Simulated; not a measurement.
Born–Oppenheimer molecular dynamics of CH$_{5}$Al (7 atoms, charge 0, multiplicity 1). It starts from a rough guess of a transition structure, not a stationary point.

Computed with UKS B3LYP-D4/cc-pVDZ.

| Item | Value |
| --- | --- |
| ensemble | NVE (velocity Verlet) |
| time step | 0.5 fs |
| steps asked | 150 |
| starting velocities drawn for | 100 K |
| seed | 178293 |

Frames 2.5 fs apart, positions in Å.

Velocities at 0.0 fs (Å/ps):

```
Al 1.84 -0.85 0.18
H -6.12 -4.03 8.88
C -3.73 2.06 -0.20
H 5.25 -4.66 -7.06
H -15.95 13.28 -5.35
H 6.02 -9.38 5.49
H 6.12 2.85 -4.36
```

```xyz
7
Properties=species:S:1:pos:R:3 time_fs=0.0 energy_less_start_eV=0.000 T=100
Al -0.845 0.560 -0.434
H -0.947 -0.350 1.344
C 0.857 -0.272 -0.105
H -0.046 -0.472 0.946
H -1.968 1.389 -1.166
H 1.177 -1.154 -0.669
H 1.771 0.300 0.084
7
Properties=species:S:1:pos:R:3 time_fs=2.5 energy_less_start_eV=-0.624 T=1064
Al -0.840 0.558 -0.432
H -1.031 -0.330 1.356
C 0.847 -0.268 -0.103
H 0.060 -0.493 0.882
H -2.009 1.425 -1.183
H 1.184 -1.182 -0.659
H 1.784 0.317 0.076
7
Properties=species:S:1:pos:R:3 time_fs=5.0 energy_less_start_eV=-1.620 T=2589
Al -0.839 0.554 -0.427
H -1.225 -0.242 1.317
C 0.841 -0.267 -0.100
H 0.338 -0.531 0.746
H -2.024 1.452 -1.199
H 1.165 -1.192 -0.642
H 1.769 0.335 0.074
7
Properties=species:S:1:pos:R:3 time_fs=7.5 energy_less_start_eV=-2.325 T=3680
Al -0.842 0.550 -0.418
H -1.475 -0.088 1.191
C 0.850 -0.264 -0.114
H 0.615 -0.649 0.795
H -1.988 1.456 -1.208
H 1.130 -1.177 -0.628
H 1.726 0.348 0.072
7
Properties=species:S:1:pos:R:3 time_fs=10.0 energy_less_start_eV=-2.474 T=3922
Al -0.851 0.546 -0.405
H -1.732 0.113 0.981
C 0.868 -0.258 -0.140
H 0.827 -0.821 1.029
H -1.897 1.440 -1.222
H 1.111 -1.171 -0.669
H 1.714 0.385 0.048
7
Properties=species:S:1:pos:R:3 time_fs=12.5 energy_less_start_eV=-2.107 T=3358
Al -0.864 0.540 -0.387
H -1.974 0.328 0.729
C 0.888 -0.262 -0.149
H 1.011 -0.903 1.117
H -1.765 1.429 -1.272
H 1.120 -1.169 -0.763
H 1.746 0.444 -0.009
7
Properties=species:S:1:pos:R:3 time_fs=15.0 energy_less_start_eV=-2.525 T=4003
Al -0.879 0.535 -0.367
H -2.205 0.521 0.504
C 0.914 -0.277 -0.139
H 1.143 -0.871 1.003
H -1.605 1.448 -1.394
H 1.141 -1.122 -0.866
H 1.765 0.479 -0.107
7
Properties=species:S:1:pos:R:3 time_fs=17.5 energy_less_start_eV=-2.785 T=4383
Al -0.896 0.529 -0.345
H -2.420 0.675 0.330
C 0.947 -0.299 -0.117
H 1.216 -0.755 0.737
H -1.404 1.491 -1.581
H 1.158 -1.019 -0.948
H 1.742 0.479 -0.237
7
Properties=species:S:1:pos:R:3 time_fs=20.0 energy_less_start_eV=-2.392 T=3778
Al -0.915 0.525 -0.325
H -2.579 0.786 0.193
C 0.975 -0.310 -0.114
H 1.335 -0.761 0.689
H -1.147 1.515 -1.774
H 1.158 -0.901 -1.018
H 1.690 0.482 -0.378
7
Properties=species:S:1:pos:R:3 time_fs=22.5 energy_less_start_eV=-1.823 T=2917
Al -0.935 0.523 -0.307
H -2.649 0.852 0.079
C 0.993 -0.308 -0.132
H 1.521 -0.905 0.876
H -0.849 1.490 -1.913
H 1.131 -0.826 -1.095
H 1.631 0.526 -0.498
7
Properties=species:S:1:pos:R:3 time_fs=25.0 energy_less_start_eV=-1.211 T=1974
Al -0.956 0.524 -0.294
H -2.623 0.874 -0.015
C 1.013 -0.307 -0.141
H 1.624 -0.963 0.908
H -0.544 1.408 -1.963
H 1.079 -0.817 -1.156
H 1.571 0.598 -0.557
7
Properties=species:S:1:pos:R:3 time_fs=27.5 energy_less_start_eV=-1.817 T=2900
Al -0.974 0.527 -0.286
H -2.522 0.861 -0.084
C 1.035 -0.308 -0.144
H 1.615 -0.899 0.736
H -0.270 1.277 -1.918
H 1.008 -0.850 -1.153
H 1.503 0.651 -0.534
```

Of the whole run (75 fs, mean temperature of the second half 2719 K): The conserved energy stayed within 2.6 meV per atom of its start (net change -0.72 meV per atom), so the integration is sound. The system heated up, since it started high on the potential surface and ran downhill. A run of 0.075 ps of so small a system gives no equilibrium averages. The orbitals stay closed-shell, which can raise the energy where a bond breaks towards radicals; this wasn't checked here.

Time of the run: 2.7 min on 1 CPU thread of a shared host.
